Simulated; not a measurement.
Molecular dynamics of C$_{2}$H$_{9}$B

The input (input.yaml):

```yaml
crystal:
  periodic: [false, false, false]
  atoms:
    - { symbol: B, position_ang: [-0.086172, -0.225015, 0.106954] }
    - { symbol: C, position_ang: [0.106258, -0.155673, 1.874639] }
    - { symbol: H, position_ang: [-0.789931, -0.275449, 2.491675] }
    - { symbol: H, position_ang: [0.926223, -0.745627, 2.298052] }
    - { symbol: H, position_ang: [0.399056, 0.896115, 1.915031] }
    - { symbol: C, position_ang: [1.331548, -0.020961, -0.598345] }
    - { symbol: H, position_ang: [2.091841, -0.735123, -0.255853] }
    - { symbol: H, position_ang: [1.261287, -0.117784, -1.688141] }
    - { symbol: H, position_ang: [1.721576, 0.985096, -0.392246] }
    - { symbol: H, position_ang: [-1.055499, 0.432216, -0.136826] }
    - { symbol: H, position_ang: [-0.491342, -1.429186, -0.123153] }
    - { symbol: H, position_ang: [-0.290546, -1.18071, 0.900312] }
basis:
  gaussian: { orbitals: "6-31G*" }
hamiltonian:
  xc: b3lyp
  dispersion: d4
md:
  timestep: 0.5
  n_steps: 200
  ensemble: nve
  temperature: 100.0
  initial_velocities: maxwell_boltzmann
  seed: 6803
```

Command:

```bash
$ dft run input.yaml --threads 1 --pin off --max-ram 2048MiB --backend cpu --events-out ev --progress --plain --runs-dir out
```

It starts at the highest image of a converged band, a first-order saddle point between two minima.

Output, in part (step lines, the closing report, with atoms numbered from 0):

```
md step     0: t =     0.00 fs  T =   100.0 K  F+E_penalty+E_count = -2895.97511256 eV  E_kin = 0.129260 eV  conserved = -2895.84585256 eV  (22 SCF iters)
md step     1: t =     0.50 fs  T =    96.6 K  F+E_penalty+E_count = -2895.97057967 eV  E_kin = 0.124803 eV  conserved = -2895.84577670 eV  (23 SCF iters)
md step     2: t =     1.00 fs  T =    86.9 K  F+E_penalty+E_count = -2895.95794974 eV  E_kin = 0.112377 eV  conserved = -2895.84557226 eV  (24 SCF iters)
md step     3: t =     1.50 fs  T =    73.6 K  F+E_penalty+E_count = -2895.94043431 eV  E_kin = 0.095135 eV  conserved = -2895.84529962 eV  (23 SCF iters)
md step     4: t =     2.00 fs  T =    59.8 K  F+E_penalty+E_count = -2895.92232274 eV  E_kin = 0.077287 eV  conserved = -2895.84503601 eV  (23 SCF iters)
md step     5: t =     2.50 fs  T =    48.7 K  F+E_penalty+E_count = -2895.90776469 eV  E_kin = 0.062911 eV  conserved = -2895.84485371 eV  (23 SCF iters)
md step     6: t =     3.00 fs  T =    42.4 K  F+E_penalty+E_count = -2895.89963387 eV  E_kin = 0.054835 eV  conserved = -2895.84479854 eV  (23 SCF iters)
md step     7: t =     3.50 fs  T =    41.7 K  F+E_penalty+E_count = -2895.89880770 eV  E_kin = 0.053931 eV  conserved = -2895.84487681 eV  (22 SCF iters)
[... lines left out ...]
Total energy: -2897.03977854 eV, -106.4642481773 hartree
Atom 0 at    -0.074479    -0.197425    -2.056885 Å, force    -0.190665    -0.693496     0.302721 eV/Å
Atom 1 at     0.300173    -0.241358     3.937363 Å, force    -0.006200     0.058989    -0.005131 eV/Å
Atom 2 at    -0.105728     0.563631     4.627231 Å, force     0.531387    -1.095948    -0.581994 eV/Å
Atom 3 at     1.418406    -0.387136     4.075117 Å, force    -1.295121     0.397134    -0.263541 eV/Å
Atom 4 at     0.032436     0.056587     2.893783 Å, force     0.540357    -0.111514     0.617021 eV/Å
Atom 5 at     1.090988    -0.016054    -1.006058 Å, force    -0.765250     0.663123     0.180823 eV/Å
Atom 6 at     1.182424    -0.866228    -0.311995 Å, force    -0.052727     0.262488    -0.071957 eV/Å
Atom 7 at     2.042993     0.061374    -1.532001 Å, force     0.334718     0.065446    -0.235723 eV/Å
Atom 8 at     0.974075     0.948553    -0.449021 Å, force     0.200646    -0.649391    -0.199319 eV/Å
Atom 9 at    -0.636934     0.662700    -2.679712 Å, force     0.352740     0.167904     0.130448 eV/Å
Atom 10 at    -0.509906    -1.313653    -2.230296 Å, force     0.117562     0.184139    -0.094501 eV/Å
Atom 11 at    -0.194706    -1.229637     4.100636 Å, force     0.232553     0.751126     0.221154 eV/Å
Dipole moment:     0.122699     0.032245     0.059466 e Å
```

The steps, from the saved trajectory:

| time (fs) | T (K) | potential energy less start (eV) | conserved less start (meV/atom) |
| --- | --- | --- | --- |
| 0 | 100 | 0.000 | 0.00 |
| 3 | 42 | 0.075 | 0.09 |
| 6 | 63 | 0.048 | 0.03 |
| 9 | 82 | 0.024 | 0.08 |
| 12 | 196 | -0.124 | 0.03 |
| 15 | 272 | -0.222 | 0.04 |
| 18 | 414 | -0.405 | 0.03 |
| 21 | 567 | -0.604 | -0.01 |
| 24 | 624 | -0.677 | 0.07 |
| 27 | 735 | -0.821 | -0.02 |
| 30 | 793 | -0.895 | 0.04 |
| 33 | 875 | -1.001 | 0.02 |
| 36 | 911 | -1.048 | 0.02 |
| 39 | 915 | -1.052 | 0.07 |
| 42 | 970 | -1.125 | -0.02 |
| 45 | 935 | -1.079 | 0.08 |
| 48 | 995 | -1.158 | -0.04 |
| 51 | 955 | -1.104 | 0.08 |
| 54 | 1001 | -1.165 | -0.02 |
| 57 | 943 | -1.088 | 0.08 |
| 60 | 986 | -1.145 | 0.00 |
| 63 | 992 | -1.153 | 0.03 |
| 66 | 998 | -1.160 | 0.02 |
| 69 | 983 | -1.141 | 0.01 |
| 72 | 943 | -1.090 | 0.05 |
| 75 | 966 | -1.120 | -0.01 |
| 78 | 940 | -1.084 | 0.08 |
| 81 | 999 | -1.162 | -0.02 |
| 84 | 948 | -1.095 | 0.07 |
| 87 | 971 | -1.126 | -0.01 |
| 90 | 941 | -1.087 | 0.07 |
| 93 | 1007 | -1.173 | -0.02 |
| 96 | 978 | -1.135 | 0.04 |
| 99 | 955 | -1.105 | 0.03 |

All steps were run. The conserved energy stayed within 0.097 meV per atom of its start (net change 0.081 meV per atom), so the integration is sound. The kinetic energy rose, since the run started high on the potential surface and went downhill. It ends in pieces (CH4 + CH5B), so much of that is their flight and rotation, not heat. A run of 0.1 ps of so small a system gives no equilibrium averages. The orbitals stay closed-shell, which can raise the energy where a bond breaks towards radicals; this wasn't checked here.

Between its relaxed ends the band would form B1–H11, C2–H12 and break B1–C2, H11–H12. These pairs go: B1–H11 1.29 → 1.21 Å, C2–H12 1.47 → 1.12 Å, B1–C2 1.78 → 6.01 Å, H11–H12 1.07 → 6.34 Å. In the last frame they stand as after the step (other bonds may differ from the relaxed reactants and products). Also parted: B1–H12 1.26 → 6.24 Å. It ends as CH4 + CH5B. Pairs count as bonded within 1.25 times the sum of covalent radii (0.12 Å more for H–H).

Last frame:

```xyz
12
Properties=species:S:1:pos:R:3
B -0.074 -0.197 -2.057
C 0.300 -0.241 3.937
H -0.106 0.564 4.627
H 1.418 -0.387 4.075
H 0.032 0.057 2.894
C 1.091 -0.016 -1.006
H 1.182 -0.866 -0.312
H 2.043 0.061 -1.532
H 0.974 0.949 -0.449
H -0.637 0.663 -2.680
H -0.510 -1.314 -2.230
H -0.195 -1.230 4.101
```

The run took 2.9 min on 1 thread of AMD EPYC 9R45 96-Core Processor (Zen 5), on a shared host, peak memory 0.14 GiB.
